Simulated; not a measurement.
# Rock-salt MnSe

The numbers are results of r²SCAN (PAW), not measurements.

Settings: plane-wave cutoff 500 eV, 12×12×12 k mesh, Fermi–Dirac smearing 0.05 eV, spin-polarised start, scalar-relativistic PAW data made under PBE.

Cell (relaxed at this level):

```cif
data_MnSe
_chemical_formula_sum 'Mn1 Se1'
_space_group_name_H-M_alt 'P 1'
_space_group_IT_number 1
_cell_length_a 3.86687
_cell_length_b 3.86687
_cell_length_c 3.86687
_cell_angle_alpha 60.000
_cell_angle_beta 60.000
_cell_angle_gamma 60.000
loop_
_space_group_symop_operation_xyz
  'x, y, z'
loop_
_atom_site_label
_atom_site_type_symbol
_atom_site_fract_x
_atom_site_fract_y
_atom_site_fract_z
_atom_site_occupancy
Mn1 Mn 0.00000 0.00000 0.00000 1
Se1 Se 0.50000 0.50000 0.50000 1
```

```yaml
magnetic moment (largest site, within a sphere): 4.53 μB
band_gap: about zero on this k mesh (ferromagnetic order)
```

Note: the run is ferromagnetic, as the cell holds a single Mn atom. This order was assumed, not searched for or taken from measurement. Real rock-salt MnSe is an antiferromagnetic semiconductor, so the vanishing gap belongs to the ferromagnetic order and not to the material's ground state. Also, the relaxation could not lower the start's symmetry, so the cell can be a saddle point above a distorted one.

Moments are spin moments.

Spin–orbit coupling is not included.

Static lattice: no zero-point or thermal effects.

It cost about 29 core-seconds (a rough figure) of CPU time.
